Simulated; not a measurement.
Input:
A basis named .json is the Basis Set Exchange file of that set.

Input:
```yaml
crystal:
  periodic: [false, false, false]
  atoms:
    - {symbol: F, position_ang: [-0.00000000, -0.00000000, -0.10164744]}
    - {symbol: H, position_ang: [0.00000000, 0.00000000, 0.91482694]}
basis:
  gaussian:
    orbitals: def2-QZVPP.json
    fitting: {mean_field: def2-universal-jkfit, correlation: def2-QZVPP-RIFIT.json}
total_charge: 1
magnetization: {spin_polarized: true, initial_magnetization: 1}
correlation: {method: mp2, electrons: outside_noble_gas}
```

Problem. Which total energy does the run end on?

Solution. -99.76919 Eh (RI-MP2/def2-QZVPP). The basis has 87 functions.
